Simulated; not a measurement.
Reactions of C$_{2}$H$_{4}$ClFO, SMILES `OC(Cl)CF`.

Calculated with an electronic-structure code (gas phase, PBE0-D4/def2-TZVP geometries, no zero-point term in ΔE). CCSD(T)/CBS adds triple-zeta CCSD(T) − MP2 to the extrapolated MP2 energy (def2 sets, frozen cores). This one scheme is used for every species, atoms too. For atomizations the MP2-based limit and the directly extrapolated one differ by several kJ/mol either way, and by 10 to 25 for some Ge, Se and Sn compounds, so smaller differences from it don't rank the levels. Functionals use def2-TZVPP. No spin–orbit coupling; open shells (•) take unrestricted orbitals. Spin–orbit coupling would lower the free atoms: a little for C, Cl, F, O. One conformer a species, not always the lowest.

```json
{"reaction": "`OC(Cl)CF` + H₂O → `OC(O)Cl` + `CF`", "MP2/CBS(def2) (kJ/mol)": "38", "ωB97M-V (kJ/mol)": "28"}
{"reaction": "`OC(Cl)CF` + H₂O → `OC(O)CF` + HCl", "MP2/CBS(def2) (kJ/mol)": "7", "ωB97M-V (kJ/mol)": "-5"}
{"reaction": "`OC(Cl)CF` + H₂ → `CC(O)Cl` + H–F", "MP2/CBS(def2) (kJ/mol)": "-120", "ωB97M-V (kJ/mol)": "-102"}
{"reaction": "`OC(Cl)CF` + CH₃OH → `COC(O)Cl` + `CF`", "MP2/CBS(def2) (kJ/mol)": "17", "ωB97M-V (kJ/mol)": "13"}
{"reaction": "`OC(Cl)CF` + H₂ → `FCCCl` + H₂O", "MP2/CBS(def2) (kJ/mol)": "-90", "ωB97M-V (kJ/mol)": "-79"}
{"reaction": "`OC(Cl)CF` → `[CH2]` (triplet) + `OC(F)Cl`", "MP2/CBS(def2) (kJ/mol)": "422", "ωB97M-V (kJ/mol)": "411"}
{"reaction": "`OC(Cl)CF` + H–F → `FCC(F)Cl` + H₂O", "MP2/CBS(def2) (kJ/mol)": "16", "ωB97M-V (kJ/mol)": "9"}
{"reaction": "`OC(Cl)CF` + H–F → `OC(F)CF` + HCl", "MP2/CBS(def2) (kJ/mol)": "10", "ωB97M-V (kJ/mol)": "-10"}
{"reaction": "`OC(Cl)CF` + CH₄ → `CCC(O)Cl` + H–F", "MP2/CBS(def2) (kJ/mol)": "-59", "ωB97M-V (kJ/mol)": "-36"}
{"reaction": "`OC(Cl)CF` → 2 C• + Cl• + F• + 4 H• + O•", "MP2/CBS(def2) (kJ/mol)": "3445", "ωB97M-V (kJ/mol)": "3362"}
```

Q: Give the CCSD(T)/CBS values in the same order. (Estimate.)

A: The calculation gave: 35, 0, -113, 16, -89, 412, 13, 0, -49, 3351 kJ/mol.

Largest T1 diagnostic: 0.011, for `OC(F)CF`.

Wall-clock times of runs on species here (2 to 12 atoms): PBE0-D4/def2-TZVPP single point (18 runs), 0.05 to 5.5 s each; wB97M-V/def2-TZVPP single point (18 runs), 0.15 to 21 s each; PBE0-D4/def2-TZVP relaxation (18 runs), 0.15 to 38 s each; PBE0-D4/def2-TZVP vibrational analysis (16 runs), 0.15 s to 3.3 min each. They ran on 2 to 4 threads of various AMD EPYC, Arm Neoverse and Intel Xeon processors (where recorded). Some hosts were shared, and the program was a development build.
